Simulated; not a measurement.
Two isomers of C4H8O: A = `CC1(C)CO1`, B = `C/C=C\OC`.

Gas-phase electronic energies from the program, PBE0-D4/def2-TZVP geometries. CCSD(T)/CBS adds triple-zeta CCSD(T) − MP2 to the extrapolated MP2 energy (def2 sets, frozen cores). Functionals use def2-TZVPP. B3LYP here is the variant with VWN-RPA as its local correlation; programs differ in this. Each species was taken in one conformer, which may not be the lowest.

Question: Which isomer does CCSD(T)/CBS put lower? Give the gap. (Estimate.)

Answer: the program gave: A, by 9.2 kJ/mol.

Question: Give E(B) − E(A) in kJ/mol with PBE0-D4, B3LYP-D4, CCSD/def2-TZVPP, MP2/def2-TZVPP, B2PLYP, ωB97M-V, r2SCAN-D4. (Best estimate.)

Answer: Computed: PBE0-D4 15.1, B3LYP-D4 -5.7, CCSD/def2-TZVPP 8.8, MP2/def2-TZVPP 19.8, B2PLYP 0.3, ωB97M-V 11.1, r2SCAN-D4 11.2. The order is the other way round with B3LYP-D4.

Largest T1 diagnostic: 0.011.

In def2-TZVPP, CCSD(T) changes the Hartree–Fock value by +20.4 kJ/mol (the triples alone add +0.7 kJ/mol) and MP2 changes it by +30.7 kJ/mol. From PBE to PBE0 (25 % exact exchange), in def2-TZVPP and without D4, E(B) − E(A) moves by +5.4 kJ/mol.

Wall-clock times of runs on species here (13 atoms): PBE0-D4/def2-TZVPP single point (2 runs), 0.9 to 2.3 s each; CCSD(T)/def2-TZVPP single point (2 runs), 50 s to 2.7 min each. They ran on 4 threads of AMD EPYC 9R45 or Arm Neoverse V2. The hosts were shared, and the program was a development build.
